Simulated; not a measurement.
System: trihydroxy(methoxy)silane, CH6O4Si, net charge 0, singlet state. 
Coordinates optimised at B3LYP-D3(BJ)/def2-TZVP:
```xyz
12

C      2.1679     0.1378    -0.7755
O      0.7912     0.4715    -0.9006
Si    -0.3771    -0.0120     0.1235
O     -0.7248    -1.6115     0.0844
O      0.1625     0.3062     1.6341
O     -1.7411     0.7785    -0.3119
H      2.7174     0.6934    -1.5347
H      2.5480     0.4076     0.2121
H      2.3250    -0.9318    -0.9374
H     -1.3147    -1.9128    -0.6111
H     -0.2605    -0.1570     2.3610
H     -1.6453     1.6851    -0.6138
```


Quantity: enthalpy of formation at 298 K (from the atomisation energy, B3LYP-D3(BJ)/def2-TZVP harmonic zero-point and thermal terms from the program, and the atoms' enthalpies of formation in the G2/97 table, which holds older values for B and Si; no spin-orbit terms, and no core term in the frozen-core levels), in kJ/mol. Correlated levels leave the core frozen unless marked. Open shells are spin-unrestricted. No spin-orbit coupling. No relativistic terms. The coupled-cluster limit lacks core correlation, which all-electron functionals hold. Basis-set limits of correlation are two-point, X^-3; Hartree-Fock from the larger set.

| level | program | enthalpy of formation at 298 K (kJ/mol) | minus last row |
|---|---|---|---|
| BLYP/def2-TZVPD | unnamed code | -1208.4 | 109.0 |
| PBE0/6-31G* | unnamed code | -1094.9 | 222.5 |
| PBE0-D3(BJ)/def2-TZVP | unnamed code + dftd3 | -1221.3 | 96.1 |
| PBE0-D3(BJ)/def2-TZVPD | unnamed code + dftd3 | -1224.7 | 92.7 |
| RI-MP2/aug-cc-pV(T+d)Z | unnamed code | -1337.9 | -20.5 |
| CCSD/STO-3G | unnamed code | -299.5 | 1017.9 |
| CCSD(T)/CBS(cc-pV(T+d)Z,cc-pV(Q+d)Z) | unnamed code | -1317.4 | 0.0 |
